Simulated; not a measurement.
The cluster C₅⁺, relaxed as a doublet with UKS PBE-D4/def2-SVP, starting from the GFN1-xTB geometry. Force threshold 0.02 eV/Å.

The charge 1 doublet is spin-contaminated (final ⟨S²⟩ up to 0.98, 0.75 for a pure state). Another isomer (doublet) lies 2.71 eV lower at PBE0-D4/def2-TZVP; other spin states weren't run for this one.

Start:

Cartesian coordinates in Å:
```
C 0.922 0.625 0.026
C -0.370 -0.425 0.959
C -0.506 -0.798 -1.590
C -0.172 -0.222 -0.492
C 0.126 0.820 1.097
```

Estimate the energy that the relaxation releases and the steps that it takes.

26.9 kJ/mol, in 7 steps; 11 s on 4 threads of Arm Neoverse V2 on a shared host. No frequencies were taken in this run, so the end may be a saddle point.

Does the start keep its bonding and symmetry?

By distances, no bond broke or formed. The bond that changes most is C3–C4, from 1.28 to 1.37 Å (atoms count from 1). Point group Cs at the start, Cs at the end, both within 0.05 Å.

Predict the relaxed structure.


```tsv
atom	x (Å)	y (Å)	z (Å)
C1	0.935	0.601	0.056
C2	-0.330	-0.428	0.973
C3	-0.549	-0.814	-1.671
C4	-0.154	-0.243	-0.486
C5	0.097	0.885	1.128
```
Bond lengths: 5 × C–C 1.37 to 1.48 Å.
